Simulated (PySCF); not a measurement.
Compound: C5H8.
SMILES: `C#CCCC`

The calculation used PySCF, TDDFT CAM-B3LYP/def2-SVPD, vertical, gas phase, core orbitals frozen in the response. The structure is a single GFN2-xTB conformer in the gas phase; no vibrational or solvent corrections. Torsions of this conformer, `[CH:1]#[C:2][CH2:3][CH2:4][CH3:5]`: C2–C3–C4–C5 180°.

Broadening: Gaussians 0.5 eV wide at half height, area fixed by f = 4.319×10⁻⁹ ∫ε dν̃. The width is an assumption, not a result. The curve ends short of the highest state used, and states not computed would add to its high-energy end.

(E (eV), ε (L mol⁻¹ cm⁻¹)): (5.95, 0), (6.04, 0), (6.14, 0), (6.23, 1), (6.33, 3), (6.42, 8), (6.51, 22), (6.61, 52), (6.70, 96), (6.80, 159), (6.89, 225), (6.98, 323), (7.08, 561), (7.17, 1017), (7.27, 1878), (7.36, 2846), (7.45, 3666), (7.55, 3957), (7.64, 3516), (7.73, 2627), (7.83, 1599), (7.92, 1005), (8.02, 895), (8.11, 1259)

Question: Locate the maxima and give the states behind the curve.

Answer: 165 nm (7.54 eV), ε about 4000, made up of S4 (55%) and S5 (45%) (ε in L mol⁻¹ cm⁻¹; maxima over ε = 5, shares over 10%). At its high-energy end, 8.11 eV, the curve is still rising (ε about 1300, from S6 and S7). The states used: S1 6.70 eV (f 0.0000); S2 6.96 eV (f 0.0033); S3 6.96 eV (f 0.0003); S4 7.53 eV (f 0.040); S5 7.54 eV (f 0.033); S6 8.38 eV (f 0.034); S7 8.41 eV (f 0.018); S8 8.71 eV (f 0.0029).

Question: What would ε be at 7.54 eV, the highest of these maxima, with half the width (0.25 eV)?

Answer: About 7910 L mol⁻¹ cm⁻¹ against 3970, a factor of about 2.00; a lone state at its own centre would give exactly 2.

Question: On this curve, what absorbance would a 10⁻³ mol/L sample give at 193 nm over a 1 cm path?

Answer: 193 nm is 6.424 eV, where ε is about 8.5 L mol⁻¹ cm⁻¹, so A = ε c l ≈ 0.0085 (Beer–Lambert, with the gas-phase spectrum and the assumed width).

Cost: the TDDFT CAM-B3LYP/def2-SVPD run behind this (13 atoms in its input) took 15 s (wall time) on one thread (processor not recorded).
